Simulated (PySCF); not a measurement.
Intended: CH3Cl, triplet, at the geometry of the source list (a higher spin typed on purpose: for a closed-shell molecule this is an excited state), PySCF with CASSCF(8,6)/def2-SVP.

Input for PySCF:
```python
from pyscf import gto, scf, mcscf
import numpy

mol = gto.Mole()
mol.atom = '''
    C    -0.151000   -0.008000   -0.002100
    Cl    1.623600    0.085200    0.019600
    H    -0.447800   -0.654300   -0.822200
    H    -0.482200   -0.417800    0.947600
    H    -0.542700    0.994900   -0.142800
'''
mol.basis = 'def2-svp'
mol.charge = 0
mol.spin = 2
mol.verbose = 4
mol.build()

mf = scf.ROHF(mol)
mf.kernel()
mc = mcscf.CASSCF(mf, 6, 8)
mc.fix_spin_(ss=2.0)
mc.max_cycle_macro = 1
mc.kernel()
occ = numpy.linalg.eigvalsh(mc.fcisolver.make_rdm1(mc.ci, mc.ncas, mc.nelecas))[::-1]
ss = mc.fcisolver.spin_square(mc.ci, mc.ncas, mc.nelecas)[0]
print('natural occupations', occ.round(4), ' <S^2>', round(ss, 4))
```

The log (banner, timings and long lists left out):

```
******** <class 'pyscf.mcscf.mc1step.CASSCF'> ********
CAS (5e+3e, 6o), ncore = 9, nvir = 32
max_cycle_macro = 1
max_cycle_micro = 4
conv_tol = 1e-07
conv_tol_grad = None
orbital rotation max_stepsize = 0.02
orbital rotation threshold for CI restart = 0.01
augmented hessian ah_max_cycle = 30
augmented hessian ah_conv_tol = 1e-12
augmented hessian ah_linear dependence = 1e-14
augmented hessian ah_level shift = 1e-08
augmented hessian ah_start_tol = 2.5
augmented hessian ah_start_cycle = 3
augmented hessian ah_grad_trust_region = 3
kf_trust_region = 3
kf_interval = 4
ci_response_space = 4
ci_grad_trust_region = 3
with_dep4 0
natorb = False
canonicalization = True
sorting_mo_energy = False
ao2mo_level = 2
internal_rotation = False
******** <class 'pyscf.fci.addons.SpinPenaltyFCISolver'> ********
max. cycles = 50
conv_tol = 1e-08
davidson only = True
linear dependence = 1e-12
level shift = 0.001
max iter space = 12
nroots = 1
pspace_size = 400
spin = None
CASCI E = -498.666826524377  S^2 = 2.0000000
Set conv_tol_grad to 0.000316228
macro iter   1 ( 21 JK    4 micro), CASSCF E = -498.671412750937  dE = -4.58622656e-03  S^2 = 2.0000000
               |grad[o]|=0.00788  |grad[c]|=0.0212  |ddm|=0.028  |maxRot[o]|=0.264
1-step CASSCF not converged,   1 macro ( 21 JK   4 micro) steps
CASSCF canonicalization
Density matrix diagonal elements [1.99283358 1.99349204 1.99976789 1.00349426 1.00157457 0.00883765]
CASSCF energy = -498.671412750937
CASCI E = -498.671412750937  E(CI) = -13.8379289504317  S^2 = 2.0000000
natural occupations [1.9998 1.9962 1.9909 1.0028 1.0015 0.0087]  <S^2> 2.0
```

Why isn't this the intended calculation, and what should change?

max_cycle_macro is too small. The run doesn't converge: `1-step CASSCF not converged,   1 macro ( 21 JK   4 micro) steps`. Mend: leave the default.
```diff
 mc.fix_spin_(ss=2.0)
-mc.max_cycle_macro = 1
 mc.kernel()
```
The mended run converges to -498.68264 Eh.
